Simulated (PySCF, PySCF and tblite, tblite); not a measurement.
**C₄H₈O: conformers and averaged spectra**

Aim: find the conformers of C₄H₈O (`CCCC=O`), weigh them, and average their properties.

Programs: PySCF 2.14.0 with density-fitted response routines of our own, and tblite 0.8.0. All values are computed, except where a source is named. Atoms count from 0 throughout.

### 1 The molecule as given

13 atoms, charge 0, multiplicity 1; geometry from: MMFF94s geometry.

Bonds of the start (Å): C0–C1 1.52, C0–H5 1.09, C0–H6 1.09, C0–H7 1.10, C1–C2 1.51, C1–H8 1.11, C1–H9 1.10, C2–C3 1.52, C2–H10 1.09, C2–H11 1.10, C3–H12 1.11, C3–O4 1.21.

### 2 GFN2-xTB relaxation, conformer 1

The job: settings as JSON, then the geometry in Å.

```
{"job": {"xc": "GFN2-xTB", "basis": "xTB", "kind": "relax"}, "charge": 0, "multiplicity": 1}
C      1.446700     0.484500    -0.264600
C      0.483200    -0.148100     0.729000
C     -0.724000    -0.777700     0.074400
C     -1.660500     0.289900    -0.480000
O     -2.069300     0.288600    -1.621000
H      1.776500    -0.245700    -1.003900
H      2.318000     0.889300     0.248400
H      0.964000     1.318400    -0.792700
H      1.034400    -0.937000     1.286100
H      0.175000     0.599500     1.477400
H     -0.442100    -1.451700    -0.740500
H     -1.305100    -1.356500     0.808500
H     -2.001200     1.046900     0.261300
```

Started as:

```bash
OMP_NUM_THREADS=1 python ens_run.py task.json out
```

The driver reads the study from task.json and runs its stages one after another.

Standard output:

```text
step      E/eV     max force
  0    -453.97487    1.187
  1    -454.00161    1.418
  2    -454.01371    0.378
  3    -454.01745    0.179
  4    -454.01952    0.103
  5    -454.02048    0.096
  6    -454.02113    0.078
  7    -454.02186    0.083
  8    -454.02238    0.057
  9    -454.02274    0.054
 10    -454.02307    0.058
 11    -454.02346    0.054
 12    -454.02383    0.050
 13    -454.02412    0.048
 14    -454.02438    0.061
 15    -454.02471    0.066
 16    -454.02513    0.066
 17    -454.02557    0.059
 18    -454.02591    0.046
 19    -454.02620    0.051
 20    -454.02648    0.052
 21    -454.02675    0.043
 22    -454.02696    0.034
 23    -454.02696    0.034
 24    -454.02704    0.031
 25    -454.02720    0.062
 26    -454.02726    0.038
 27    -454.02732    0.037
 28    -454.02754    0.039
 29    -454.02761    0.028
 30    -454.02773    0.033
 31    -454.02784    0.034
 32    -454.02799    0.035
 33    -454.02815    0.035
 34    -454.02831    0.032
 35    -454.02846    0.036
 36    -454.02858    0.033
 37    -454.02870    0.030
 38    -454.02880    0.031
 39    -454.02887    0.026
 40    -454.02894    0.029
 41    -454.02902    0.037
 42    -454.02909    0.038
 43    -454.02917    0.032
 44    -454.02925    0.025
 45    -454.02935    0.029
 46    -454.02946    0.032
 47    -454.02956    0.031
 48    -454.02964    0.028
 49    -454.02972    0.028
 50    -454.02981    0.032
 51    -454.02990    0.026
 52    -454.02997    0.021
 53    -454.03002    0.018
 54    -454.03006    0.015
 55    -454.03009    0.012
 56    -454.03011    0.013
 57    -454.03013    0.011
 58    -454.03014    0.009
 59    -454.03016    0.012
 60    -454.03017    0.011
 61    -454.03018    0.008
 62    -454.03020    0.011
 63    -454.03021    0.010
 64    -454.03022    0.008
 65    -454.03023    0.011
 66    -454.03024    0.009
 67    -454.03024    0.009
 68    -454.03025    0.007
 69    -454.03026    0.006
 70    -454.03026    0.006
 71    -454.03027    0.005
 72    -454.03027    0.006
 73    -454.03027    0.007
 74    -454.03028    0.009
 75    -454.03029    0.012
 76    -454.03030    0.013
 77    -454.03032    0.010
 78    -454.03033    0.008
 79    -454.03033    0.006
 80    -454.03034    0.005
 81    -454.03034    0.005
 82    -454.03035    0.003
```

The energy fell by 0.055 eV, and the atoms moved 0.10 Å (root mean square).

**GFN2-xTB relaxation, conformer 2**

The job: settings as JSON, then the geometry in Å.

```
{"job": {"xc": "GFN2-xTB", "basis": "xTB", "kind": "relax"}, "charge": 0, "multiplicity": 1}
C      1.777500    -0.202600    -0.225600
C      0.422000     0.304800     0.273500
C     -0.718200    -0.280800    -0.522400
C     -2.040300     0.250600    -0.011000
O     -2.884300     0.778300    -0.705900
H      1.919900     0.087500    -1.271900
H      1.833500    -1.287300    -0.159000
H      2.588700     0.231500     0.374600
H      0.320700     0.027500     1.341700
H      0.400200     1.394600     0.239800
H     -0.638300    -0.007000    -1.584400
H     -0.749900    -1.372700    -0.449500
H     -2.235900     0.076200     1.081300
```

Standard output:

```text
step      E/eV     max force
  0    -453.96770    1.303
  1    -453.99135    1.549
  2    -454.00705    0.324
  3    -454.01017    0.193
  4    -454.01241    0.093
  5    -454.01334    0.092
  6    -454.01396    0.071
  7    -454.01443    0.062
  8    -454.01472    0.045
  9    -454.01490    0.037
 10    -454.01490    0.037
 11    -454.01498    0.031
 12    -454.01519    0.054
 13    -454.01526    0.041
 14    -454.01533    0.043
 15    -454.01547    0.034
 16    -454.01552    0.032
 17    -454.01561    0.027
 18    -454.01568    0.027
 19    -454.01574    0.017
 20    -454.01577    0.015
 21    -454.01580    0.016
 22    -454.01584    0.028
 23    -454.01590    0.033
 24    -454.01598    0.025
 25    -454.01606    0.027
 26    -454.01615    0.029
 27    -454.01628    0.038
 28    -454.01642    0.044
 29    -454.01654    0.029
 30    -454.01663    0.024
 31    -454.01672    0.030
 32    -454.01687    0.039
 33    -454.01708    0.048
 34    -454.01729    0.040
 35    -454.01744    0.029
 36    -454.01756    0.031
 37    -454.01765    0.025
 38    -454.01772    0.032
 39    -454.01776    0.016
 40    -454.01779    0.013
 41    -454.01780    0.007
 42    -454.01781    0.004
 43    -454.01781    0.004
```

Gain 0.050 eV; displacement 0.07 Å root mean square.

**GFN2-xTB relaxation, conformer 3**

The job: settings as JSON, then the geometry in Å.

```
{"job": {"xc": "GFN2-xTB", "basis": "xTB", "kind": "relax"}, "charge": 0, "multiplicity": 1}
C     -1.774300     0.136200    -0.056100
C     -0.333800     0.551800    -0.235400
C      0.627700    -0.561600     0.229100
C      2.070200    -0.170800     0.058400
O      2.468000     0.892800    -0.366500
H     -2.449600     0.945500    -0.387500
H     -2.008300    -0.075200     0.989900
H     -2.006200    -0.747200    -0.644100
H     -0.137900     0.789800    -1.276900
H     -0.143700     1.459900     0.354700
H      0.451000    -0.797200     1.280700
H      0.446800    -1.471900    -0.357400
H      2.785600    -0.951600     0.393400
```

Standard output:

```text
step      E/eV     max force
  0    -453.99919    1.186
  1    -454.01089    1.471
  2    -454.02256    0.193
  3    -454.02411    0.093
  4    -454.02519    0.061
  5    -454.02557    0.061
  6    -454.02581    0.054
  7    -454.02608    0.039
  8    -454.02608    0.039
  9    -454.02616    0.034
 10    -454.02624    0.030
 11    -454.02627    0.022
 12    -454.02629    0.015
 13    -454.02633    0.023
 14    -454.02635    0.020
 15    -454.02637    0.009
 16    -454.02638    0.007
 17    -454.02639    0.009
 18    -454.02640    0.010
 19    -454.02641    0.010
 20    -454.02642    0.009
 21    -454.02643    0.008
 22    -454.02644    0.005
 23    -454.02644    0.005
 24    -454.02644    0.005
 25    -454.02645    0.005
 26    -454.02645    0.007
 27    -454.02645    0.005
 28    -454.02646    0.005
 29    -454.02646    0.005
 30    -454.02646    0.004
```

Relaxing gained 0.027 eV and moved the atoms by 0.01 Å on average (rms).

### 3 GFN2-xTB relaxation, conformer 4

The job: settings as JSON, then the geometry in Å.

```
{"job": {"xc": "GFN2-xTB", "basis": "xTB", "kind": "relax"}, "charge": 0, "multiplicity": 1}
C     -1.505800    -0.158700     0.372800
C     -0.506800     0.478900    -0.582300
C      0.911100     0.524800     0.024700
C      1.605600    -0.800400     0.047300
O      1.161200    -1.850100    -0.409600
H     -1.266400    -1.196500     0.597100
H     -2.510200    -0.140200    -0.082900
H     -1.559300     0.402200     1.321200
H     -0.493100    -0.078200    -1.519900
H     -0.833200     1.495700    -0.791000
H      1.524000     1.194000    -0.584000
H      0.873000     0.922200     1.043500
H      2.595400    -0.793200     0.545400
```

Standard output:

```text
step      E/eV     max force
  0    -453.95463    2.204
  1    -453.95681    3.000
  2    -454.00381    0.242
  3    -454.00614    0.123
  4    -454.00887    0.131
  5    -454.00964    0.108
  6    -454.01083    0.077
  7    -454.01142    0.069
  8    -454.01185    0.048
  9    -454.01204    0.036
 10    -454.01204    0.036
 11    -454.01211    0.028
 12    -454.01228    0.058
 13    -454.01235    0.036
 14    -454.01242    0.043
 15    -454.01253    0.026
 16    -454.01257    0.020
 17    -454.01266    0.032
 18    -454.01275    0.039
 19    -454.01285    0.029
 20    -454.01293    0.026
 21    -454.01298    0.017
 22    -454.01302    0.016
 23    -454.01305    0.015
 24    -454.01309    0.018
 25    -454.01312    0.015
 26    -454.01314    0.013
 27    -454.01316    0.010
 28    -454.01318    0.009
 29    -454.01319    0.008
 30    -454.01320    0.008
 31    -454.01321    0.008
 32    -454.01322    0.008
 33    -454.01323    0.009
 34    -454.01324    0.009
 35    -454.01325    0.010
 36    -454.01327    0.012
 37    -454.01330    0.015
 38    -454.01332    0.018
 39    -454.01335    0.013
 40    -454.01336    0.009
 41    -454.01337    0.007
 42    -454.01337    0.005
 43    -454.01338    0.004
 44    -454.01338    0.002
```

The energy fell by 0.059 eV, and the atoms moved 0.03 Å (root mean square).

### 4 DFT optimisation, start 1: PBE0-D3(BJ)/def2-SVP

The job: settings as JSON, then the geometry in Å.

```
{"job": {"kind": "geom", "xc": "PBE0", "basis": "def2-SVP", "d3": "d3bj", "grid": 1, "maxiter": 40}, "charge": 0, "multiplicity": 1}
C      1.411633     0.510265    -0.248792
C      0.495724    -0.181410     0.753848
C     -0.730683    -0.781199     0.065457
C     -1.621643     0.276426    -0.514779
O     -2.157844     0.229649    -1.585101
H      1.762596    -0.198229    -0.995669
H      2.276800     0.935880     0.254044
H      0.881489     1.309840    -0.761889
H      1.044945    -0.975906     1.262533
H      0.170458     0.536567     1.510424
H     -0.437046    -1.480587    -0.719116
H     -1.331295    -1.325538     0.800913
H     -1.769523     1.144729     0.160400
```

Standard output:

```text
step      E/eV     max force
  0     -6313.52531   0.7215
  1     -6313.55833   0.2937
  2     -6313.55877   0.2008
  3     -6313.55957   0.1186
  4     -6313.55054   1.0102
  5     -6313.55979   0.0616
  6     -6313.55822   0.4528
  7     -6313.55998   0.0122
```

It took 29 s on 1 thread of Arm Neoverse V2, shared host; peak memory 0.44 GiB.

The energy fell by 0.035 eV, and the atoms moved 0.04 Å (root mean square).

### 5 DFT optimisation, start 2: PBE0-D3(BJ)/def2-SVP

The job: settings as JSON, then the geometry in Å.

```
{"job": {"kind": "geom", "xc": "PBE0", "basis": "def2-SVP", "d3": "d3bj", "grid": 1, "maxiter": 40}, "charge": 0, "multiplicity": 1}
C      1.770895    -0.219685    -0.209623
C      0.433389     0.319324     0.281796
C     -0.729838    -0.227945    -0.547746
C     -2.057096     0.221524    -0.016242
O     -2.967334     0.641077    -0.672549
H      1.935396     0.057279    -1.248304
H      1.798501    -1.304646    -0.135052
H      2.584615     0.186218     0.386281
H      0.291234     0.044231     1.329478
H      0.435983     1.409450     0.219724
H     -0.636371     0.066355    -1.594437
H     -0.720008    -1.321503    -0.498249
H     -2.143753     0.128808     1.086102
```

Standard output:

```text
step      E/eV     max force
  0     -6313.52020   0.8078
  1     -6313.55020   0.5165
  2     -6313.55045   0.2229
  3     -6313.55215   0.1522
  4     -6313.55261   0.0553
  5     -6313.55113   0.5140
  6     -6313.55278   0.0341
  7     -6313.55240   0.2594
  8     -6313.55292   0.0087
```

Wall time 31 s (1 thread of Arm Neoverse V2, shared host); peak memory 0.43 GiB.

Relaxing gained 0.033 eV and moved the atoms by 0.03 Å on average (rms).

### 6 DFT optimisation, start 3: PBE0-D3(BJ)/def2-SVP

The job: settings as JSON, then the geometry in Å.

```
{"job": {"kind": "geom", "xc": "PBE0", "basis": "def2-SVP", "d3": "d3bj", "grid": 1, "maxiter": 40}, "charge": 0, "multiplicity": 1}
C     -1.788998     0.138384    -0.056441
C     -0.334620     0.555009    -0.229151
C      0.625024    -0.542620     0.220443
C      2.067032    -0.163075     0.064017
O      2.509443     0.949533     0.098860
H     -2.452582     0.934585    -0.383780
H     -2.004940    -0.079588     0.987625
H     -2.006591    -0.751355    -0.644032
H     -0.137309     0.789629    -1.276529
H     -0.135757     1.457858     0.350663
H      0.460658    -0.794319     1.272634
H      0.459491    -1.460480    -0.351841
H      2.733172    -1.037213    -0.094871
```

Standard output:

```text
step      E/eV     max force
  0     -6313.53760   0.9257
  1     -6313.59057   0.3596
  2     -6313.58729   1.5369
  3     -6313.59884   0.3545
  4     -6313.60671   0.2179
  5     -6313.60775   0.8641
  6     -6313.61194   0.2232
  7     -6313.61400   0.1932
  8     -6313.61735   0.4811
  9     -6313.61905   0.2505
 10     -6313.62013   0.2061
 11     -6313.62061   0.1005
 12     -6313.62084   0.1468
 13     -6313.62108   0.0548
 14     -6313.62115   0.0104
```

It took 52 s on 1 thread of Arm Neoverse V2, shared host; peak memory 0.43 GiB.

Gain 0.084 eV; displacement 0.18 Å root mean square.

### 7 DFT optimisation, start 4: PBE0-D3(BJ)/def2-SVP

The job: settings as JSON, then the geometry in Å.

```
{"job": {"kind": "geom", "xc": "PBE0", "basis": "def2-SVP", "d3": "d3bj", "grid": 1, "maxiter": 40}, "charge": 0, "multiplicity": 1}
C     -1.505289    -0.159305     0.376878
C     -0.510708     0.490976    -0.577066
C      0.897837     0.527842     0.012576
C      1.566685    -0.815294     0.050355
O      1.443659    -1.691947    -0.756203
H     -1.208538    -1.182740     0.589847
H     -2.498400    -0.175611    -0.065095
H     -1.555760     0.391593     1.314397
H     -0.484260    -0.073925    -1.510295
H     -0.832261     1.509611    -0.803675
H      1.547226     1.181344    -0.578748
H      0.884603     0.930596     1.029008
H      2.238157    -0.938225     0.926351
```

Standard output:

```text
step      E/eV     max force
  0     -6313.52747   0.7480
  1     -6313.57854   0.5532
  2     -6313.57854   1.6331
  3     -6313.49032   1.7507
  4     -6313.59754   0.6207
  5     -6313.60262   0.2411
  6     -6313.60617   0.2091
  7     -6313.61373   0.2298
  8     -6313.61630   0.6477
  9     -6313.61907   0.1064
 10     -6313.62087   0.2550
 11     -6313.62191   0.4438
 12     -6313.62312   0.0928
 13     -6313.62356   0.0566
 14     -6313.62360   0.0105
```

Run time: 54 s. Hardware: 1 thread of Arm Neoverse V2, shared host; peak memory 0.44 GiB.

Relaxing gained 0.096 eV and moved the atoms by 0.21 Å on average (rms).

### 8 DFT optimisation, start 5: PBE0-D3(BJ)/def2-SVP

The job: settings as JSON, then the geometry in Å.

```
{"job": {"kind": "geom", "xc": "PBE0", "basis": "def2-SVP", "d3": "d3bj", "grid": 1, "maxiter": 40}, "charge": 0, "multiplicity": 1}
C     -1.417375    -0.282376     0.591039
C     -0.588801    -0.029502    -0.660548
C      0.733482     0.670450    -0.367238
C      1.734478    -0.268806     0.254377
O      2.820333    -0.528875    -0.254922
H     -2.378395    -0.731767     0.320941
H     -1.619380     0.652418     1.123621
H     -0.909869    -0.967219     1.276673
H     -0.409632    -0.981812    -1.173353
H     -1.175676     0.598998    -1.340688
H      1.162342     1.045936    -1.303176
H      0.594905     1.523895     0.304159
H      1.453589    -0.701340     1.229116
```

Standard output:

```text
step      E/eV     max force
  0     -6313.44489   2.4139
  1     -6313.50410   0.6082
  2     -6313.50743   0.0723
  3     -6313.50773   0.0463
  4     -6313.50779   0.0313
  5     -6313.50781   0.0110
```

It took 21 s on 1 thread of Arm Neoverse V2, shared host; peak memory 0.44 GiB.

Gain 0.063 eV; displacement 0.08 Å root mean square.

### 9 Shieldings, conformer 1: wB97X-D/pcSseg-1 in chloroform

The job: settings as JSON, then the geometry in Å.

```
{"job": {"xc": "wB97X-D", "basis": "pcSseg-1", "solvent": "chloroform", "kind": "nmr", "pop": true}, "charge": 0, "multiplicity": 1}
C      1.436244     0.510095    -0.246328
C      0.499537    -0.176271     0.736043
C     -0.735694    -0.776544     0.069266
C     -1.651400     0.266402    -0.509656
O     -2.148551     0.225135    -1.601935
H      1.793377    -0.194861    -1.013560
H      2.317970     0.926812     0.262760
H      0.935898     1.338663    -0.773560
H      1.037187    -0.973660     1.273701
H      0.178202     0.541738     1.511627
H     -0.474335    -1.487769    -0.730080
H     -1.330517    -1.328019     0.821138
H     -1.862306     1.128765     0.182855
```

Standard output:

```text
coarse grid: 10392 points
cycle   1  E = -232.1945770893  dE =  5.951e-01  |g| = 7.866e-01  |ddm| = 2.936e+00
cycle   2  E = -232.0807163876  dE =  1.139e-01  |g| = 1.164e+00  |ddm| = 1.216e+00
cycle   3  E = -232.3169314565  dE = -2.362e-01  |g| = 4.793e-02  |ddm| = 7.495e-01
cycle   4  E = -232.3174348011  dE = -5.033e-04  |g| = 2.901e-02  |ddm| = 5.365e-02
cycle   5  E = -232.3176381862  dE = -2.034e-04  |g| = 5.518e-03  |ddm| = 2.654e-02
cycle   6  E = -232.3176479917  dE = -9.806e-06  |g| = 1.541e-03  |ddm| = 8.765e-03
final grid: 99016 points
cycle   7  E = -232.3593222807  dE = -1.833e-04  |g| = 3.576e-03  |ddm| = 3.634e-02
cycle   8  E = -232.3593255187  dE = -3.238e-06  |g| = 2.411e-03  |ddm| = 6.901e-03
cycle   9  E = -232.3593265029  dE = -9.842e-07  |g| = 1.042e-03  |ddm| = 2.551e-03
cycle  10  E = -232.3593267260  dE = -2.231e-07  |g| = 4.200e-04  |ddm| = 9.881e-04
cycle  11  E = -232.3593267605  dE = -3.450e-08  |g| = 5.467e-05  |ddm| = 4.042e-04
cycle  12  E = -232.3593267622  dE = -1.793e-09  |g| = 1.629e-05  |ddm| = 1.710e-04
cycle  13  E = -232.3593267624  dE = -1.267e-10  |g| = 4.922e-06  |ddm| = 4.507e-05
converged SCF energy = -232.3593267624

GIAO shielding tensors (ppm)
atom      isotropic    diamagn.    paramagn.     s11        s22        s33       span
  0 C      169.337     247.954     -78.617    158.213    165.354    184.444     26.231
  1 C      166.044     247.520     -81.475    161.353    164.921    171.859     10.506
  2 C      136.092     250.996    -114.904    113.956    133.552    160.770     46.814
  3 C      -30.165     249.530    -279.695   -123.734    -53.202     86.441    210.176
  4 O     -340.794     399.222    -740.015   -937.672   -429.884    345.175   1282.847
  5 H       30.557      30.130       0.427     26.687     28.368     36.617      9.930
  6 H       30.209      28.785       1.425     25.764     27.585     37.278     11.514
  7 H       30.642      30.596       0.046     26.580     29.191     36.154      9.574
  8 H       29.808      30.299      -0.491     25.266     28.175     35.983     10.717
  9 H       29.456      31.023      -1.567     25.008     28.134     35.226     10.218
 10 H       29.433      31.358      -1.925     26.613     28.747     32.940      6.327
 11 H       28.970      29.395      -0.425     25.316     27.326     34.269      8.953
 12 H       21.742      28.555      -6.813     19.140     20.635     25.451      6.310
```

Run time: 14 s. Hardware: 1 thread of Arm Neoverse V2, shared host; peak memory 0.72 GiB.

Key values: HOMO -9.33 eV, LUMO 1.29 eV; dipole 3.54 D.

The fields below are evaluated on a grid from the run's orbitals.

Frontier orbitals at wB97X-D/pcSseg-1, with the share of their density that lies nearest to each atom:

```tsv
orbital	energy (eV)	lies on
HOMO	-9.33	O4 60 %; H12 15 %; C2 11 %
LUMO	1.29	C3 43 %; O4 31 %; H12 9 %
```

ELF in a plane through or near 7 of the atoms.

Ten even steps from ' ' (0.00) to '@' (1.00):
```
                                                        
                                                        
                                                        
                  ..====..        ..::                  
                --%%@@@@##..    **@@@@##::              
              ..**@@@@@@@@==  ::@@@@@@@@##              
                ==@@@@@@@@++..--@@@@@@@@**              
                  **@@@@==++****%%@@@@++..              
          ..::..  ::++::%%::@@##==**==..                
        ==@@@@%%##++%%%%--++##**##%%##==--::..          
      ..%%@@@@@@@@++++%%**--::--%%##::==++==::..        
      ::%%@@@@@@@@--::**==..  ..++::%%==**==--::        
        ==@@@@%%##**@@@@%%==    ==++++####**++--..      
          ----::::%%@@@@@@%%    --==++####%%##--..      
                ..%%@@@@@@%%    ..::==**%%##**--        
                  ++@@@@@@==      ..::++++++==          
                    ::--..            ......            
                                                        
                                                        
                                                        
```
The map spans 10.1 Å across and 8.4 Å up, centred on the molecule. Atoms in the plane (x, y in Å): C0 (-1.4, -0.5), C1 (-0.6, 0.6), C3 (1.7, -0.5), H6 (-2.4, -0.5), H7 (-1.0, -1.5), H8 (-1.1, 1.6), H11 (1.4, 1.5).

log10 of the density (e/Å³) in the same plane.

Ten even steps from ' ' (-4.0) to '@' (1.5):
```
                                                        
                                                        
                  ..::::................                
              ..::----------::::------::..              
            ..::--==++++====--========----....          
            ..--==++******++==++++**++====::..          
          ..::--==**######**++****##**++==--::          
        ..::----==**################**++==--::..        
      ..::--====++**####@@##########**++==----::..      
    ..::--==++******##################**++====::::      
    ..--==++**##########********####%%##**++==--::..    
    ..--==++**##########**++++++**##@@####**++==--..    
    ..::--==++****######**++==++****######**++==--::    
      ..::--==++++**####**++====++****####**++==--..    
      ....::--====++****++++----====++****++++==--..    
          ..::::--========----::--====++++====--::      
            ....::::------::....::::--------::..        
                ............        ..........          
                                                        
                                                        
```
The map spans 10.1 Å across and 8.4 Å up, centred on the molecule. Atoms in the plane (x, y in Å): C0 (-1.4, -0.5), C1 (-0.6, 0.6), C3 (1.7, -0.5), H6 (-2.4, -0.5), H7 (-1.0, -1.5), H8 (-1.1, 1.6), H11 (1.4, 1.5).

On the surface of density 0.002 e/bohr³ the electrostatic potential runs from -1.94 V near O4 to 1.18 V near H11.

(Continued in part 2 of 4.)
